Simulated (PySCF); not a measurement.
# C₅H₉P: runs on many settings

Which settings matter for C₅H₉P (`C#CP(=C)(C)C`)?

The runs use PySCF 2.14.0, with density-fitted response routines of our own; the level of theory stands in each step. All values are computed, except where a source is named. Atoms count from 0, in the outputs and in this text.

### Step 1. The molecule as given

15 atoms, charge 0, multiplicity 1; geometry from: GFN2-xTB.

Bonds of the start (Å): C0–C1 1.20, C1–P2 1.76, P2–C3 1.70, P2–C4 1.88, P2–C5 1.82, C0–H6 1.05, C3–H7 1.09, C3–H8 1.09, C4–H9 1.09, C4–H10 1.09, C4–H11 1.09, C5–H12 1.09, C5–H13 1.09, C5–H14 1.09.

### Step 2. Shielding tensors: PBE0/pcSseg-1

What the job is given:

```
{"job": {"kind": "nmr", "xc": "PBE0", "basis": "pcSseg-1"}, "charge": 0, "multiplicity": 1}
C      2.452257    -0.417943     1.263986
C      1.439645    -0.190180     0.658052
P     -0.001134     0.250462    -0.259663
C      0.344251     1.687954    -1.100166
C     -0.504911    -1.469086    -0.838766
C     -1.271790     0.576094     1.007440
H      3.333854    -0.628913     1.796875
H     -0.557566     2.094831    -1.554718
H      1.133473     1.546397    -1.835109
H     -1.454782    -1.393218    -1.369383
H      0.251833    -1.835827    -1.532099
H     -0.600768    -2.169505    -0.011839
H     -1.334271    -0.250106     1.713601
H     -0.999137     1.495234     1.522190
H     -2.235369     0.711798     0.517688
```

Method: GIAO PBE0/pcSseg-1 NMR shielding, non-relativistic, gas phase.

Started as:

```console
$ OMP_NUM_THREADS=1 python probes_run.py task.json out
```

This one command runs all jobs of the session in turn.

Output:

```text
coarse grid: 12640 points
cycle   1  E = -536.6239910190  dE =  6.751e-01  |g| = 6.043e-01  |ddm| = 3.517e+00
cycle   2  E = -536.5625832365  dE =  6.141e-02  |g| = 7.426e-01  |ddm| = 1.917e+00
cycle   3  E = -536.7132726196  dE = -1.507e-01  |g| = 1.481e-01  |ddm| = 1.343e+00
cycle   4  E = -536.7194501592  dE = -6.178e-03  |g| = 2.269e-02  |ddm| = 2.107e-01
cycle   5  E = -536.7195594042  dE = -1.092e-04  |g| = 8.901e-03  |ddm| = 2.753e-02
cycle   6  E = -536.7195762444  dE = -1.684e-05  |g| = 4.377e-03  |ddm| = 1.194e-02
cycle   7  E = -536.7195805492  dE = -4.305e-06  |g| = 1.324e-03  |ddm| = 3.906e-03
final grid: 116320 points
cycle   8  E = -536.7584952625  dE = -2.748e-05  |g| = 8.430e-03  |ddm| = 3.667e-02
cycle   9  E = -536.7584843533  dE =  1.091e-05  |g| = 1.075e-02  |ddm| = 1.576e-02
cycle  10  E = -536.7585111029  dE = -2.675e-05  |g| = 2.998e-03  |ddm| = 8.995e-03
cycle  11  E = -536.7585133388  dE = -2.236e-06  |g| = 2.296e-04  |ddm| = 2.154e-03
cycle  12  E = -536.7585133494  dE = -1.056e-08  |g| = 1.249e-04  |ddm| = 4.652e-04
cycle  13  E = -536.7585133535  dE = -4.151e-09  |g| = 3.580e-05  |ddm| = 2.035e-04
cycle  14  E = -536.7585133539  dE = -3.402e-10  |g| = 9.970e-06  |ddm| = 6.326e-05
converged SCF energy = -536.7585133539

GIAO shielding tensors (ppm)
atom      isotropic    diamagn.    paramagn.     s11        s22        s33       span
  0 C       91.498     260.275    -168.778      7.645     32.983    233.865    226.220
  1 C      100.124     270.750    -170.626     -3.537      7.310    296.599    300.135
  2 P      353.918     963.219    -609.301    268.190    317.205    476.359    208.169
  3 C      184.783     252.378     -67.594    172.824    182.902    198.624     25.799
  4 C      154.782     255.426    -100.644    133.565    144.121    186.660     53.095
  5 C      165.869     253.513     -87.644    142.678    165.296    189.634     46.956
  6 H       29.513      34.187      -4.674     24.595     24.952     38.992     14.398
  7 H       31.796      30.014       1.782     26.611     29.844     38.933     12.322
  8 H       31.623      29.551       2.072     26.195     29.111     39.563     13.368
  9 H       30.801      30.761       0.040     27.531     28.860     36.011      8.481
 10 H       30.194      30.388      -0.194     27.270     28.563     34.748      7.478
 11 H       29.939      31.137      -1.198     26.308     28.110     35.399      9.091
 12 H       30.232      30.638      -0.406     26.444     28.382     35.870      9.427
 13 H       29.853      29.504       0.350     26.174     27.445     35.941      9.768
 14 H       30.021      30.188      -0.167     26.575     28.046     35.443      8.868
```

Wall time 13 s (1 thread of Arm Neoverse V2, shared host); peak memory 0.73 GiB.

Shifts follow as δ = σ(reference) − σ, with reference shieldings (ppm) from runs at the same level and on the same kind of geometry: ¹H TMS 31.72, ¹³C TMS 186.9, ³¹P H3PO4 318.4. The references are single molecules in the gas phase, so shifts against H2O, NH3, PH3, H3PO4 or CFCl3 are not on the usual liquid scales and can be off by tens of ppm. Atoms listed in one row are averaged.

```
                      atoms                                                      environment  σ (ppm)  δ (ppm)  δ scaled to CDCl3
                         C0                                           terminal alkyne carbon     91.5     95.4               91.2
                         C1                                                    alkyne carbon    100.1     86.8               82.8
                     C4, C5                                        methyl carbon bonded to P    160.3     26.6               24.0
                         C3                carbon double-bonded to a heavier main-group atom    184.8      2.1                0.2
                         H6                             hydrogen on a terminal alkyne carbon    29.51     2.20               2.18
H9, H10, H11, H12, H13, H14                          hydrogen on a methyl carbon bonded to P    30.17     1.54               1.56
                     H7, H8  hydrogen on a carbon double-bonded to a heavier main-group atom    31.71     0.01               0.11
                         P2                                         phosphorus bonded to 4 C    353.9    -35.5                  –
```

The scaled column applies a straight-line fit of computed shieldings to shifts measured in CDCl3 (root-mean-square error 0.16 ppm for H, 1.9 ppm for C).

The run also stored atomic charges by several schemes (e):

```
 atoms  Mulliken    IAO  Hirshfeld  ESP fit
    C0     -0.34  -0.18      -0.07    -0.36
    C1      0.04  -0.30      -0.10    -0.06
    P2      0.47   1.22       0.39     0.83
    C3     -0.52  -0.90      -0.33    -1.05
C4, C5     -0.42  -0.66      -0.16    -0.77
```

Mayer bond orders: C0–C1 2.60, C1–P2 0.83, P2–C3 1.60, P2–C4 0.88, P2–C5 1.02.

### Step 3. Excited states and response: PBE0/def2-SVPD

Same as in step 2 but for these lines:

```diff
@@ -1,2 +1,2 @@
-{"job": {"kind": "nmr", "xc": "PBE0", "basis": "pcSseg-1"}, "charge": 0, "multiplicity": 1}
+{"job": {"kind": "uv", "xc": "PBE0", "basis": "def2-SVPD", "nstates": 6, "ntriplets": 2}, "charge": 0, "multiplicity": 1}
 C      2.452257    -0.417943     1.263986
```

Level: TDDFT PBE0/def2-SVPD, vertical, gas phase, core orbitals frozen in the response.

Output:

```text
coarse grid: 12640 points
cycle   1  E = -536.4009224033  dE =  6.256e-01  |g| = 5.723e-01  |ddm| = 7.888e+00
cycle   2  E = -536.3362828529  dE =  6.464e-02  |g| = 7.192e-01  |ddm| = 4.137e+00
cycle   3  E = -536.4855102189  dE = -1.492e-01  |g| = 1.435e-01  |ddm| = 2.914e+00
cycle   4  E = -536.4913931891  dE = -5.883e-03  |g| = 2.457e-02  |ddm| = 3.347e-01
cycle   5  E = -536.4914953064  dE = -1.021e-04  |g| = 1.469e-02  |ddm| = 7.165e-02
cycle   6  E = -536.4915465957  dE = -5.129e-05  |g| = 5.168e-03  |ddm| = 2.748e-02
cycle   7  E = -536.4915531610  dE = -6.565e-06  |g| = 8.400e-04  |ddm| = 9.122e-03
final grid: 116320 points
cycle   8  E = -536.5602443855  dE = -3.230e-05  |g| = 7.937e-03  |ddm| = 2.618e-01
cycle   9  E = -536.5602402253  dE =  4.160e-06  |g| = 8.926e-03  |ddm| = 6.676e-02
cycle  10  E = -536.5602604142  dE = -2.019e-05  |g| = 1.422e-03  |ddm| = 2.042e-02
cycle  11  E = -536.5602609282  dE = -5.140e-07  |g| = 3.116e-04  |ddm| = 2.896e-03
cycle  12  E = -536.5602609493  dE = -2.111e-08  |g| = 1.367e-04  |ddm| = 1.341e-03
cycle  13  E = -536.5602609543  dE = -5.038e-09  |g| = 3.815e-05  |ddm| = 4.913e-04
cycle  14  E = -536.5602609547  dE = -4.063e-10  |g| = 1.016e-05  |ddm| = 2.634e-04
converged SCF energy = -536.5602609547

Static polarisability (au): isotropic 88.706, principal 75.222 92.673 98.224

Singlet excitations
state   eV       nm        f      main configurations
  1   3.9665    312.6   0.01402   H->L 0.95
  2   4.5061    275.1   0.01991   H->L+1 0.71, H->L+2 0.24
  3   4.7556    260.7   0.05570   H->L+2 0.73, H->L+1 0.23
  4   5.8267    212.8   0.01039   H->L+3 0.57, H->L+5 0.30
  5   5.9211    209.4   0.01442   H->L+4 0.34, H->L+3 0.32, H->L+5 0.26
  6   6.1407    201.9   0.04324   H->L+4 0.38, H->L+6 0.35, H->L+5 0.11

Triplet excitations (Tamm-Dancoff, eV): 3.6141 4.2338
```

Wall time 20 s (1 thread of Arm Neoverse V2, shared host); peak memory 0.81 GiB.

The orbitals next to the gap, with their largest atomic shares:

```
orbital     eV                      atoms
 HOMO−3  -9.84  C3 24 %, C5 19 %, P2 15 %
 HOMO−2  -8.50   C1 39 %, C0 39 %, P2 6 %
 HOMO−1  -8.43   C0 40 %, C1 40 %, C4 6 %
   HOMO  -5.35   C3 54 %, P2 18 %, H7 7 %
   LUMO  -0.20  C0 31 %, C1 27 %, P2 14 %
 LUMO+1   0.31   C0 33 %, C1 30 %, H6 8 %
 LUMO+2   0.42   C4 16 %, C5 13 %, C0 9 %
```

With each of the 6 states as a Gaussian band of 0.4 eV half-width at 1/e, the curve within the window shown has maxima at 265 nm (ε 2,900), 205 nm (ε 2,500) L/(mol cm). Beyond the last state computed it falls off for lack of states. The curve at chosen wavelengths:

| nm | ε (L/mol/cm) |
| --- | --- |
| 193 | 1145 |
| 200 | 2197 |
| 207 | 2463 |
| 214 | 1834 |
| 221 | 1008 |
| 228 | 522 |
| 235 | 538 |
| 242 | 1027 |
| 249 | 1800 |
| 256 | 2513 |
| 263 | 2857 |
| 270 | 2749 |
| 277 | 2333 |
| 284 | 1829 |
| 291 | 1397 |
| 298 | 1094 |
| 305 | 899 |
| 312 | 763 |
| 319 | 647 |
| 326 | 533 |
| 333 | 420 |
| 340 | 315 |
| 347 | 225 |
| 354 | 154 |
| 361 | 101 |
| 368 | 63 |

Further results of this job:

```
           property  computed
  dipole moment (D)      3.17
polarisability (Å³)     13.14
 HOMO–LUMO gap (eV)      5.15
      −ε(HOMO) (eV)      5.35
```

### Step 4. NMR shieldings: BHandHLYP/pcSseg-1 in water

Same as in step 3 but for these lines:

```diff
@@ -1,2 +1,2 @@
-{"job": {"kind": "uv", "xc": "PBE0", "basis": "def2-SVPD", "nstates": 6, "ntriplets": 2}, "charge": 0, "multiplicity": 1}
+{"job": {"kind": "nmr", "xc": "BHandHLYP", "basis": "pcSseg-1", "solvent": "water", "pop": false, "scf": {"conv": 1e-08, "guess": "atom"}}, "charge": 0, "multiplicity": 1}
 C      2.452257    -0.417943     1.263986
```

Method: GIAO BHandHLYP/pcSseg-1 NMR shielding, non-relativistic, IEF-PCM water.

Output:

```text
final grid: 116320 points
cycle   1  E = -536.7361460398  dE =  1.884e+00  |g| = 1.049e+00  |ddm| = 3.699e+00
cycle   2  E = -536.8533620487  dE = -1.172e-01  |g| = 7.749e-01  |ddm| = 1.754e+00
cycle   3  E = -537.0092875514  dE = -1.559e-01  |g| = 7.160e-02  |ddm| = 8.157e-01
cycle   4  E = -537.0103593307  dE = -1.072e-03  |g| = 3.131e-02  |ddm| = 1.045e-01
cycle   5  E = -537.0106271872  dE = -2.679e-04  |g| = 5.668e-03  |ddm| = 4.105e-02
cycle   6  E = -537.0106348191  dE = -7.632e-06  |g| = 1.300e-03  |ddm| = 7.514e-03
cycle   7  E = -537.0106353077  dE = -4.886e-07  |g| = 6.288e-04  |ddm| = 2.402e-03
cycle   8  E = -537.0106354135  dE = -1.058e-07  |g| = 2.249e-04  |ddm| = 8.109e-04
cycle   9  E = -537.0106354333  dE = -1.974e-08  |g| = 5.347e-05  |ddm| = 4.382e-04
cycle  10  E = -537.0106354356  dE = -2.365e-09  |g| = 1.939e-05  |ddm| = 2.114e-04
converged SCF energy = -537.0106354356

GIAO shielding tensors (ppm)
atom      isotropic    diamagn.    paramagn.     s11        s22        s33       span
  0 C       86.870     259.929    -173.059      1.576     23.581    235.454    233.878
  1 C      100.174     271.899    -171.725     -7.152      6.035    301.640    308.792
  2 P      341.805     963.075    -621.270    254.321    317.817    453.276    198.956
  3 C      192.265     255.016     -62.751    174.776    193.884    208.135     33.359
  4 C      156.920     254.025     -97.106    136.703    146.992    187.065     50.363
  5 C      165.888     253.031     -87.143    143.433    164.647    189.585     46.152
  6 H       29.046      33.441      -4.395     23.972     24.183     38.984     15.012
  7 H       32.302      30.933       1.369     26.742     30.032     40.130     13.388
  8 H       32.251      30.614       1.637     26.635     29.679     40.438     13.803
  9 H       30.515      30.276       0.239     27.029     28.155     36.361      9.332
 10 H       30.188      30.097       0.091     26.929     28.270     35.365      8.436
 11 H       29.975      30.858      -0.883     26.261     28.100     35.563      9.302
 12 H       30.129      30.543      -0.414     26.109     28.104     36.173     10.065
 13 H       30.239      29.771       0.468     26.407     27.923     36.386      9.979
 14 H       29.902      29.947      -0.045     26.299     27.656     35.751      9.452
```

Wall time 13 s (1 thread of Arm Neoverse V2, shared host); peak memory 0.87 GiB.

In short: δ C0 100.6, C1 87.3, C4 26.1, C3 -4.7, H6 2.83, H9 1.72 ppm (means over like atoms).

### Step 5. Ultraviolet spectrum: BLYP/def2-SVPD

Same as in step 4 but for these lines:

```diff
@@ -1,2 +1,2 @@
-{"job": {"kind": "nmr", "xc": "BHandHLYP", "basis": "pcSseg-1", "solvent": "water", "pop": false, "scf": {"conv": 1e-08, "guess": "atom"}}, "charge": 0, "multiplicity": 1}
+{"job": {"kind": "uv", "xc": "BLYP", "basis": "def2-SVPD", "nstates": 3, "ntriplets": 5, "tda": false, "scf": {"damp": 0.3}}, "charge": 0, "multiplicity": 1}
 C      2.452257    -0.417943     1.263986
```

Method: TDDFT BLYP/def2-SVPD, vertical, gas phase, core orbitals frozen in the response.

Output:

```text
damping 0.30 in the first 6 cycles
final grid: 116320 points
cycle   1  E = -536.6324961796  dE =  5.461e-01  |g| = 8.113e-01  |ddm| = 1.080e+01
cycle   2  E = -536.6390733134  dE = -6.577e-03  |g| = 7.591e-01  |ddm| = 4.397e+00
cycle   3  E = -536.5851942000  dE =  5.388e-02  |g| = 9.004e-01  |ddm| = 4.587e+00
cycle   4  E = -536.2169357550  dE =  3.683e-01  |g| = 1.290e+00  |ddm| = 5.183e+00
cycle   5  E = -535.8443805712  dE =  3.726e-01  |g| = 1.819e+00  |ddm| = 6.011e+00
cycle   6  E = -527.2748657148  dE =  8.570e+00  |g| = 4.125e+00  |ddm| = 4.881e+01
cycle   7  E = -455.6931264028  dE =  7.158e+01  |g| = 1.336e+01  |ddm| = 1.600e+02
cycle   8  E = -508.4947965993  dE = -5.280e+01  |g| = 7.696e+00  |ddm| = 1.435e+02
cycle   9  E = -529.9645210642  dE = -2.147e+01  |g| = 3.382e+00  |ddm| = 2.505e+01
cycle  10  E = -535.1176095883  dE = -5.153e+00  |g| = 2.292e+00  |ddm| = 9.829e+00
cycle  11  E = -536.4100132563  dE = -1.292e+00  |g| = 1.174e+00  |ddm| = 5.594e+00
cycle  12  E = -536.5873874145  dE = -1.774e-01  |g| = 8.889e-01  |ddm| = 3.096e+00
cycle  13  E = -536.7913019170  dE = -2.039e-01  |g| = 3.040e-01  |ddm| = 2.278e+00
cycle  14  E = -536.8143400486  dE = -2.304e-02  |g| = 8.992e-02  |ddm| = 8.960e-01
cycle  15  E = -536.8165320653  dE = -2.192e-03  |g| = 2.264e-02  |ddm| = 2.768e-01
cycle  16  E = -536.8166754142  dE = -1.433e-04  |g| = 6.993e-03  |ddm| = 7.148e-02
cycle  17  E = -536.8166895337  dE = -1.412e-05  |g| = 2.587e-03  |ddm| = 1.739e-02
cycle  18  E = -536.8166914477  dE = -1.914e-06  |g| = 5.902e-04  |ddm| = 5.049e-03
cycle  19  E = -536.8166915528  dE = -1.050e-07  |g| = 1.819e-04  |ddm| = 1.992e-03
cycle  20  E = -536.8166915618  dE = -9.014e-09  |g| = 4.886e-05  |ddm| = 6.871e-04
cycle  21  E = -536.8166915625  dE = -7.298e-10  |g| = 9.489e-06  |ddm| = 2.251e-04
converged SCF energy = -536.8166915625

Static polarisability (au): isotropic 92.890, principal 78.455 97.337 102.879

Singlet excitations
state   eV       nm        f      main configurations
  1   3.2450    382.1   0.00685   H->L 0.97
  2   3.7393    331.6   0.01774   H->L+1 0.94
  3   3.9794    311.6   0.03951   H->L+2 0.94

Triplet excitations (Tamm-Dancoff, eV): 3.0345 3.5036 3.7931 4.7882 4.8757
```

It took 36 s on 1 thread of Arm Neoverse V2, shared host; peak memory 0.64 GiB.

This run: HOMO -4.15 eV, LUMO -1.01 eV; lowest singlet 3.25 eV.

(Part 1 of 2 ends here.)
